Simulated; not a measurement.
in.yaml

```yaml
crystal:
  periodic: [false, false, false]
  atoms:
    - {symbol: Ge, position_ang: [0.000000, 0.000000, 0.000000]}
    - {symbol: F, position_ang: [0.000000, 0.000000, 1.862700]}
basis:
  gaussian: {orbitals: STO-3G, point_charges: [{charge: 0.50, position_ang: [3.080, 0.124, 0.816]}]}
total_charge: -1
magnetization: {spin_polarized: true, initial_magnetization: 0}
correlation: {method: ccsdt, electrons: valence}
output: {forces: true}
```

```sh
$ dft run in.yaml --threads 1 --pin off --events-out ev --progress --plain --max-ram 2393MiB
```

The program prints:

```
286 factors; integrals over basis functions are off by at most 5.2e-8 eV
mean field evaluation 1: about -58491.2705 eV, gradient 8.1e0 eV
mean field evaluation 2: about -58491.3102 eV, gradient 8.1e0 eV
mean field evaluation 4: about -58491.9475 eV, gradient 7.9e-1 eV
mean field evaluation 8: about -58491.9643 eV, gradient 2.5e-6 eV
mean field evaluation 16: about -58493.1607 eV, gradient 1.8e-5 eV
mean field evaluation 32: about -58491.9643 eV, gradient 1.3e-4 eV
mean field evaluation 64: about -58493.1387 eV, gradient 1.2e0 eV
mean field evaluation 96: about -58485.9069 eV, gradient 2.3e-1 eV
mean field evaluation 128: about -58491.9356 eV, gradient 1.4e-1 eV
mean field evaluation 160: about -58491.5965 eV, gradient 4.3e-4 eV
...
cycle   1  -1.67968708 eV  update   4.5e-7
cycle   2  -1.67968812 eV  change   -1.0e-6 eV  update   4.1e-7
cycle   3  -1.67968989 eV  change   -1.8e-6 eV  update   3.1e-7
cycle   4  -1.67969086 eV  change   -9.7e-7 eV  update   1.7e-7
cycle   5  -1.67969130 eV  change   -4.4e-7 eV  update   9.6e-8
cycle   6  -1.67969135 eV  change   -4.4e-8 eV  update   5.4e-8
cycle   7  -1.67969140 eV  change   -5.4e-8 eV  update   3.5e-8
cycle   8  -1.67969142 eV  change   -1.9e-8 eV  update   2.2e-8
cycle   9  -1.67969142 eV  change    6.2e-9 eV  update   1.2e-8
cycle  10  -1.67969142 eV  change  -7.5e-10 eV  update   5.8e-9
WARN: the results are in doubt because among natural orbitals full CI differs from the method by +1.391 eV
the calculation of the forces begins
Total energy: -58494.84036299 eV, -2149.6457341130 hartree
Atom 0 at     0.000000     0.000000     0.000000 Å, force     0.581496     0.023411     1.360923 eV/Å
Atom 1 at     0.000000     0.000000     1.862700 Å, force     0.063783     0.002568    -1.228541 eV/Å
Dipole moment:    -0.077343    -0.003114     0.098581 e Å
In doubt: among natural orbitals full CI differs from the method by +1.391 eV
```

Forces (eV/Å):
```
Ge   0.581  0.023  1.361
F    0.064  0.003 -1.229
```

Ran on 1 thread of Intel Xeon Platinum 8488C, shared host: 2.9 s wall, 0.18 GiB peak host memory.
